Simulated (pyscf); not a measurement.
Structures and frequencies: ωB97X-D3(BJ)/def2-SVP in PySCF.

H₃C–N(CH₃)–Ti(=NH)–N(CH₃)–CH₃ (SMILES C[N](C)[Ti](=[NH])[N](C)C) + H₃C–NH–CH₃ (SMILES CNC) -> H₃C–N(CH₃)–Ti(NH₂)(N(CH₃)–CH₃)–N(CH₃)–CH₃ (SMILES C[N](C)[Ti]([NH2])([N](C)C)[N](C)C)
Surface: singlet. Broken: H–N. Formed: N–Ti, H–N. Give ΔE‡ and ΔE from ωB97M-D3(BJ)/def2-TZVP, relative to the separated reactants.

ΔE‡ = -58.0 kJ/mol, ΔE = -222.9 kJ/mol. Zero-point energy shifts the barrier by -6.6 kJ/mol. It is an addition across a multiple bond or ene-type step, with an imaginary mode of 1754i cm⁻¹. On the reactant side the descent ends in an adduct with a N–Ti contact (not fully relaxed), 171.4 kJ/mol under the separated species and 97.7 kJ/mol under the saddle at ωB97X-D3(BJ)/def2-TZVP. At ωB97M-D3(BJ) the saddle lies under the separated reactants, which points to a path from their complex (located at ωB97X-D3(BJ) alone). What is counted as formed (N–Ti) is already present as a longer contact in the reactant adduct; forming that adduct is a step of its own. At the saddle there is also a short H–Ti contact that neither side keeps. At ωB97X-D3(BJ) the barrier from the zero used here is -73.7 kJ/mol. H₃C–N(CH₃)–Ti(=NH)–N(CH₃)–CH₃ lies 78.2 kJ/mol over its isomer H₃C–CH₂–N(CH₂–CH₃)–Ti(=NH)–NH₂ (electronic energy, ωB97M-D3(BJ)). H₃C–NH–CH₃ lies 32.8 kJ/mol over its isomer H₃C–CH₂–NH₂ (electronic energy, ωB97M-D3(BJ)). One saddle was located; it need not be the lowest between these sides.
